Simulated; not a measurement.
## Relative stability

The two ends of one reaction step of CH₅FN₂O, singlet (PBE0-D4/def2-TZVP).

A:

```
10
angstrom
H 0.5282 -1.5907 0.8488
N 0.0122 -1.0871 -0.5148
C -0.1822 0.1703 -0.4882
O -0.5343 0.8580 -1.5885
N -0.0775 0.8924 0.6620
H 0.2643 0.3454 1.4459
F 0.8165 -1.5970 1.7920
H -0.2218 -1.5057 -1.4048
H -0.9271 1.7008 -1.3368
H 0.3218 1.8136 0.5846
```

B:

```
10
angstrom
H 0.3211 -1.6018 0.2401
N 0.0450 -1.0882 -0.5841
C -0.1477 0.2314 -0.4470
O -0.6303 0.7847 -1.5749
N 0.1286 0.8425 0.6453
H 0.5793 -0.1666 1.7292
F 0.8090 -1.0098 2.1825
H -0.3273 -1.5605 -1.3851
H -0.7633 1.7268 -1.4370
H -0.0144 1.8415 0.6310
```

Computed with an electronic-structure code (basis: def2-TZVPP); correlated methods freeze the cores. B3LYP uses VWN-RPA correlation.

(1) Which structure is lower at CCSD(T), and by how much? (Judge from chemistry; the value comes from the calculation.)

No T1 diagnostic of these runs exceeds 0.013.

Results:

(1) Computed: B, by 3.5 kJ/mol (electronic energy, against the other); a gap this small isn't resolved in one triple-zeta basis. By their contacts, A is a complex of CH₄N₂O ([NH][C]([NH2])[OH]) + HF and B is a complex of CH₄N₂O ([NH][C]([NH2])[OH]) + HF.

All methods give the same order:

| method | E(B) − E(A) (kJ/mol) |
| --- | --- |
| SPW92 | -5.3 |
| PBE-D4 | -4.4 |
| BLYP-D4 | -4.5 |
| r2SCAN-D4 | -5.5 |
| B97M-V | -4.7 |
| PBE0-D4 | -5.6 |
| B3LYP-D4 | -5.6 |
| r2SCAN0-D4 | -6.4 |
| BHLYP-D4 | -6.8 |
| CAM-B3LYP-D4 | -6.2 |
| wB97X-V | -5.7 |
| wB97M-V | -5.4 |
| B2PLYP | -5.4 |
| PBE-QIDH | -5.8 |
| RPA on PBE | -2.9 |
| HF | -7.9 |
| MP2 | -4.8 |
| CCSD | -4.1 |
| CCSD(T) | -3.5 |

Labels in which every atom is bracketed show which atoms are joined, not bond orders.

For scale, one of the runs: CCSD(T)/def2-TZVPP, 225 basis functions (an equivalent command: `dft run in.yaml --threads 4`). Hardware: 4 CPU threads, shared host. Wall time 89 s; peak host memory 4.1 GiB.
